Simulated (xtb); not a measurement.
C2H5S, charge +1, triplet, at a GFN2-xTB geometry of the parent state (a state made from the parent by changing its charge; the spin is typed, not shown lowest); GFN1-xTB run with xtb 6.7.1.

The xtb input:
```
$ xtb mol.xyz --gfn 1 --chrg 1 --uhf 2 --json

# file mol.xyz
8

C      1.53299942     0.71450865    -0.07982546
C      0.06095953     0.70378944    -0.22714829
S     -0.80517238    -0.73669354     0.18351772
H     -2.02845725    -0.24935278    -0.03240556
H     -0.41201640     1.36171374    -0.93464300
H      1.87938030     1.72772034     0.12702719
H      1.83695475     0.06093026     0.73566701
H      2.04314293     0.37629641    -0.99008672
```

Q: Write the output that xtb gives for this input, abridged.

A: 
```
   ID    Z sym.   atoms
    1    6 C      1, 2
    2   16 S      3
    3    1 H      4-8

           -------------------------------------------------
          |                Calculation Setup                |
           -------------------------------------------------

           -------------------------------------------------
          |                 G F N 1 - x T B                 |
           -------------------------------------------------

          ...................................................
          :                      SETUP                      :
          :.................................................:
          :  # basis functions                  28          :
          :  # atomic orbitals                  27          :
          :  # shells                           17          :
          :  # electrons                        18          :
          :  # halogen bonds                     0          :
          :  max. iterations                   250          :
          :  Hamiltonian                  GFN1-xTB          :
          :  restarted?                      false          :
          :  GBSA solvation                  false          :
          :  PC potential                    false          :
          :  electronic temp.          300.0000000     K    :
          :  accuracy                    1.0000000          :
          :  -> integral cutoff          0.2500000E+02      :
          :  -> integral neglect         0.1000000E-07      :
          :  -> SCF convergence          0.1000000E-05 Eh   :
          :  -> wf. convergence          0.2000000E-04 e    :
          :  Broyden damping             0.4000000          :
          :  net charge                          1          :
          :  unpaired electrons                  2          :
          ...................................................

 iter      E             dE          RMSdq      gap      omega  full diag
   1    -10.0514540 -0.100515E+02  0.681E+00    3.50       0.0  T
   2     -9.9768288  0.746252E-01  0.422E+00    2.99       1.0  T
   3     -9.9299710  0.468577E-01  0.438E+00    4.63       1.0  T
   4    -10.0021173 -0.721463E-01  0.236E+00    4.24       1.0  T
   5    -10.0547319 -0.526145E-01  0.112E+00    3.70       1.0  T
   6    -10.0654130 -0.106812E-01  0.691E-01    3.56       1.0  T
   7    -10.0714079 -0.599485E-02  0.171E-01    3.48       1.0  T
   8    -10.0717300 -0.322074E-03  0.688E-02    3.44       1.0  T
   9    -10.0717558 -0.257978E-04  0.541E-02    3.46       1.0  T
  10    -10.0717795 -0.236945E-04  0.186E-02    3.46       1.9  T
  11    -10.0717762  0.328593E-05  0.237E-02    3.45       1.5  T
  12    -10.0717842 -0.806331E-05  0.576E-03    3.46       6.1  T
  13    -10.0717847 -0.486252E-06  0.195E-04    3.46     181.3  T
  14    -10.0717847  0.433027E-08  0.591E-04    3.46      59.8  T
  15    -10.0717847 -0.460193E-08  0.167E-04    3.46     211.3  T

   *** convergence criteria satisfied after 15 iterations ***

 transition dipole moment (au) for excitation:           9          10
     X       Y       Z
   0.7652   0.7926  -0.2276  total (au/Debye):    1.125   2.859
 dE (eV)             :    3.628
 oscillator strength :  0.15908E+00

         :::::::::::::::::::::::::::::::::::::::::::::::::::::
         ::                     SUMMARY                     ::
         :::::::::::::::::::::::::::::::::::::::::::::::::::::
         :: total energy              -9.965682646070 Eh    ::
         :: gradient norm              0.040998228855 Eh/a0 ::
         :: HOMO-LUMO gap              3.455282119389 eV    ::
         ::.................................................::
         :: SCC energy               -10.071784723336 Eh    ::
         :: -> electrostatic           0.124551683269 Eh    ::
         :: repulsion energy           0.108187300998 Eh    ::
         :: dispersion energy         -0.002085223732 Eh    ::
         :: halogen bond corr.         0.000000000000 Eh    ::
         :: add. restraining           0.000000000000 Eh    ::
         :: total charge               1.000000000010 e     ::
         :::::::::::::::::::::::::::::::::::::::::::::::::::::

           -------------------------------------------------
          |                Property Printout                |
           -------------------------------------------------

    * Orbital Energies and Occupations

         #    Occupation            Energy/Eh            Energy/eV
      -------------------------------------------------------------
         1        2.0000           -1.1760965             -32.0032
         2        2.0000           -0.8888483             -24.1868
         3        2.0000           -0.8466679             -23.0390
         4        2.0000           -0.8206174             -22.3301
         5        2.0000           -0.7779601             -21.1694
         6        2.0000           -0.7685875             -20.9143
         7        2.0000           -0.7476276             -20.3440
         8        1.9849           -0.7275236             -19.7969
         9        1.0151           -0.7195902             -19.5810
        10        1.0000           -0.5862629             -15.9530 (HOMO)
        11                         -0.4592836             -12.4977 (LUMO)
        12                         -0.4126509             -11.2288
        13                         -0.3536085              -9.6222
        14                         -0.3463967              -9.4259
        15                         -0.3431827              -9.3385
        16                         -0.3325478              -9.0491
        17                         -0.3157514              -8.5920
        18                         -0.3112154              -8.4686
        19                         -0.2795383              -7.6066
        20                         -0.2723430              -7.4108
        21                         -0.0866523              -2.3579
       ...                                ...                  ...
        27                          0.2339288               6.3655
      -------------------------------------------------------------
                  HL-Gap            0.1269793 Eh            3.4553 eV
             Fermi-level           -0.6231651 Eh          -16.9572 eV

  Mulliken/CM5 charges         n(s)   n(p)   n(d)
     1C    -0.03452 -0.17908   1.039  2.995  0.000
     2C     0.04926  0.00021   1.089  2.862  0.000
     3S     0.15151  0.06340   1.932  3.867  0.049
     4H     0.27139  0.34000   0.729  0.000  0.000
     5H     0.14694  0.20397   0.853  0.000  0.000
     6H     0.15403  0.20573   0.846  0.000  0.000
     7H     0.12000  0.17340   0.880  0.000  0.000
     8H     0.14140  0.19238   0.859  0.000  0.000

Wiberg/Mayer (AO) data.
largest (>0.10) Wiberg bond orders for each atom

 ---------------------------------------------------------------------------
     #   Z sym  total        # sym  WBO       # sym  WBO       # sym  WBO
 ---------------------------------------------------------------------------
     1   6 C    3.948 --     2 C    1.147     7 H    0.928     8 H    0.876
                             6 H    0.859     3 S    0.115
     2   6 C    3.316 --     3 S    1.173     1 C    1.147     5 H    0.871
     3  16 S    2.359 --     2 C    1.173     4 H    0.904     1 C    0.115
     4   1 H    0.931 --     3 S    0.904
     5   1 H    0.970 --     2 C    0.871
     6   1 H    0.973 --     1 C    0.859
     7   1 H    0.980 --     1 C    0.928
     8   1 H    0.974 --     1 C    0.876
 ---------------------------------------------------------------------------

Topologies differ in total number of bonds
Writing topology from bond orders to xtbtopo.mol

 dipole moment from electron density (au)
     X       Y       Z
  -0.0685   0.6715  -0.3829  total (Debye):    1.972

           -------------------------------------------------
          | TOTAL ENERGY               -9.965682646070 Eh   |
          | GRADIENT NORM               0.040998228855 Eh/α |
          | HOMO-LUMO GAP               3.455282119389 eV   |
           -------------------------------------------------

normal termination of xtb
```
